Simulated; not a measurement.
Total energies of C2H3NS, SMILES `N=CC=S`.

Cartesian coordinates in Å:
```
N 0.6109 1.2429 0.6911
C 0.3250 0.5464 -0.3244
C -0.3818 -0.7568 -0.3114
S -0.9059 -1.5054 1.0127
H 0.2744 0.7613 1.5347
H 0.6152 0.9190 -1.3093
H -0.5378 -1.2075 -1.2933
```

Total charge 0; spin multiplicity 1. All single points use the PBE0-D4/def2-TZVP geometry. It is one conformer, not always the lowest. Basis def2-TZVPP, the Gaussian-basis code of the program.

RPA on PBE orbitals: Hartree–Fock energy of these orbitals -529.42821 Eh, correlation -1.11154 Eh (frozen core).

| functional | energy without D4 (Eh) | D4 term (kJ/mol) |
| --- | --- | --- |
| LDA (SPW92) | -528.43810 | – |
| PBE | -530.64084 | -13.6 |
| revPBE | -530.86940 | -45.4 |
| BLYP | -530.93335 | -30.9 |
| r2SCAN | -530.86759 | -3.2 |
| B97M-V | -530.86509 | – |
| PBE0 | -530.67407 | -11.3 |
| B3LYP | -530.99453 | -22.1 |
| r2SCANh | -530.85668 | -3.3 |
| r2SCAN0 | -530.84127 | -3.7 |
| HSE06 (plane-wave form) | -530.65980 | -10.5 |
| BHLYP | -530.88623 | -16.0 |
| CAM-B3LYP | -530.91325 | -11.4 |
| LC-ωPBE | -530.75506 | – |
| ωB97X-V | -530.86709 | – |
| ωB97M-V | -530.90085 | – |
| B2PLYP | -530.73783 | – |
| PBE-QIDH | -530.56353 | – |

B3LYP takes the VWN-RPA correlation (the form of Gaussian; ORCA's B3LYP/G). HSE06 is the plane-wave form, built on full-range PBE exchange. The double hybrids freeze the cores in their second-order part.

LC-ωPBE has ω = 0.4 bohr⁻¹.

Wall times of runs on this molecule (7 atoms): LC-wPBE/def2-TZVPP single point, 2.1 s; PBE0-D4/def2-TZVPP single point, 2.5 s; wB97X-V/def2-TZVPP single point, 7 s; wB97M-V/def2-TZVPP single point, 9 s; PBE0-D4/def2-TZVP relaxation, 19 s; PBE0-D4/def2-TZVP vibrational analysis, 80 s. They ran on 2 threads of Arm Neoverse V1. The hosts were shared, so the times are rough. The program was a development build.
